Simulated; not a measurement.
# doublet BH4: levels of theory compared

Wanted: a comparison of 3 runs (U-r2SCAN0/6-31G, U-wB97X/3-21G, UCCSDTQ/3-21G) of doublet BH4. 

Program for the calculation: unnamed code.

**1. The structure to begin with**

BH4 has 5 atoms, charge 0, and is taken as a doublet. As SMILES of the parent species, `[H][B-]([H])([H])[H]`. Geometry: a GFN2-xTB relaxation, a rough one for these elements and not checked as a minimum. That shape belongs to the parent species and isn't relaxed for this state.

Bond lengths: B1–H2 1.229 Å, B1–H3 1.229 Å, B1–H4 1.229 Å, B1–H5 1.229 Å. Angles: H2–B1–H3 109.5°, H2–B1–H4 109.5°, H2–B1–H5 109.5°, H3–B1–H4 109.5°, H3–B1–H5 109.5°, H4–B1–H5 109.5°.

**2. The energy at U-r2SCAN0/6-31G (run 1)**

job.yaml reads:

```yaml
basis:
  gaussian: {orbitals: 6-31G}
crystal:
  periodic: [false, false, false]
  atoms:
    - {symbol: B, position_ang: [0.000000, -0.000190, -0.000050]}
    - {symbol: H, position_ang: [0.011880, -0.020580, 1.229120]}
    - {symbol: H, position_ang: [1.154650, 0.011840, -0.420810]}
    - {symbol: H, position_ang: [-0.587600, 1.007810, -0.387560]}
    - {symbol: H, position_ang: [-0.578930, -0.998880, -0.420690]}
magnetization: {spin_polarized: true, initial_magnetization: 1}
hamiltonian: {xc: {name: r2SCAN0}}
accuracy: high
```

Started as:

```bash
$ dft run job.yaml --threads 1 --pin off --max-ram 2610MiB --events-out events.jsonl --progress --plain --runs-dir runs
```

The program printed:

```text
Warning: RAYON_NUM_THREADS=1 ignored (pool sized by the plan → 1); use --threads N
Functional definition: r2SCAN0
  name "r2SCAN0"
  parameter a = 0.25
  parameter k0 = 0.174
  parameter k1 = 0.065
  parameter a1 = 4.9479
  exchange = (1 - a)*r2scan_x(k0 = k0, k1 = k1, a1 = a1) + a*exact_x
  correlation = r2scan_c
409 factors; integrals over basis functions are off by at most 2.7e-9 eV
mean field evaluation 1: about -735.4219 eV, gradient 9.7e0 eV
mean field evaluation 2: about -735.9598 eV, gradient 5.1e0 eV
mean field evaluation 4: about -736.1528 eV, gradient 2.2e-1 eV
mean field evaluation 8: about -736.1489 eV, gradient 8.7e-2 eV
mean field evaluation 16: about -736.1998 eV, gradient 1.9e-2 eV
mean field evaluation 32: about -736.0389 eV, gradient 2.9e0 eV
mean field -736.19979694 eV, -27.0548435233 hartree, gradient 1.9e-8 eV, S^2 0.756607; 4 other end points of the search recorded, 0 dependent functions left out
reference -736.19979761 eV, -27.0548435481 hartree; 5, 4 occupied and 12, 13 virtual orbitals, 409 factors
Total energy: -736.19979761 eV, -27.0548435481 hartree
```

Run time: 3.9 s. Hardware: 1 thread of Arm Neoverse V2, shared host; peak memory 0.17 GiB.

**3. The energy at U-wB97X/3-21G (run 2)**

molecule.yaml reads:

```yaml
crystal:
  periodic: [false, false, false]
  atoms:
    - {symbol: B, position_ang: [0.000000, -0.000190, -0.000050]}
    - {symbol: H, position_ang: [0.011880, -0.020580, 1.229120]}
    - {symbol: H, position_ang: [1.154650, 0.011840, -0.420810]}
    - {symbol: H, position_ang: [-0.587600, 1.007810, -0.387560]}
    - {symbol: H, position_ang: [-0.578930, -0.998880, -0.420690]}
basis:
  gaussian:
    orbitals: 3-21G.json
magnetization:
  spin_polarized: true
  initial_magnetization: 1
hamiltonian:
  xc: {name: wB97X}
accuracy: high
```

The basis set 3-21G is read from a file made from the Basis Set Exchange's data (not shown).

Started as:

```bash
$ dft run molecule.yaml --threads 1 --pin off --max-ram 2610MiB --events-out events.jsonl --progress --plain --runs-dir runs
```

The program printed (excerpt; [...] marks lines left out):

```text
Warning: RAYON_NUM_THREADS=1 ignored (pool sized by the plan → 1); use --threads N
Functional definition: wB97X
  name "wB97X"
[...]
      + exact_x_lr(omega)
[...]
      + integral(e_c_pw_opposite_spin*poly(b97_u_opposite, 1, cos1, cos2, cos3, cos4))
342 factors; integrals over basis functions are off by at most 5.4e-9 eV
155 factors; integrals over basis functions are off by at most 9.5e-10 eV
[...]
mean field -732.59864098 eV, -26.9225034830 hartree, gradient 5.9e-9 eV, S^2 0.753944; 4 other end points of the search recorded, 0 dependent functions left out
reference -732.59863945 eV, -26.9225034266 hartree; 5, 4 occupied and 12, 13 virtual orbitals, 342 factors
Total energy: -732.59863945 eV, -26.9225034266 hartree
```

Wall time 9 s (1 thread of Arm Neoverse V2, shared host); peak memory 0.29 GiB.

**4. The energy at UCCSDTQ/3-21G (run 3)**

Edit job.yaml of step 2 so:

```diff
@@ -1,3 +1 @@
-basis:
-  gaussian: {orbitals: 6-31G}
 crystal:
@@ -10,4 +8,7 @@
     - {symbol: H, position_ang: [-0.578930, -0.998880, -0.420690]}
+basis:
+  gaussian: {orbitals: 3-21G.json}
 magnetization: {spin_polarized: true, initial_magnetization: 1}
-hamiltonian: {xc: {name: r2SCAN0}}
+correlation: {method: ccsdtq, frozen_orbitals: {B: 1, H: 0}}
 accuracy: high
+scf: {omitted_lower_state_checks: [cluster_reference, increment]}
```

The basis set 3-21G is read from a file made from the Basis Set Exchange's data (not shown).

Started as:

```bash
$ dft run job.yaml --threads 1 --pin off --max-ram 2610MiB --events-out events.jsonl --progress --plain --runs-dir runs
```

The program printed:

```text
Warning: RAYON_NUM_THREADS=1 ignored (pool sized by the plan → 1); use --threads N
[... 14 lines left out ...]
1 core orbitals not correlated: weight in the atoms' cores, before any rotation towards them, 1.000 or more for the frozen orbitals, at most 0.000 for the correlated occupied ones
[... 52 lines left out ...]
Total energy: -728.45855277 eV, -26.7703580473 hartree
Checks for a lower state left out: cluster_reference, increment
```

Wall time 24 s (1 thread of Arm Neoverse V2, shared host); peak memory 0.13 GiB.

**5. All runs side by side**

```tsv
run	level	frozen core orbitals	energy (Eh)	⟨S²⟩	wall time
1	U-r2SCAN0/6-31G	–	-27.054844	0.757	3.9 s
2	U-wB97X/3-21G	–	-26.922503	0.754	9 s
3	UCCSDTQ/3-21G	1	-26.770358	0.758	24 s
```

**6. Outcome**

| quantity | value |
| --- | --- |
| run 3: total energy | -26.77036 Eh |
| run 3: correlation energy (1 core orbital frozen) | -87.3 mEh |
| run 3: ⟨S²⟩ | 0.758 |
| run 3: T1 diagnostic | 0.045 |

What this shows: Totals of different functionals can't be ranked against each other. All runs together took 37 s, the longest 24 s.
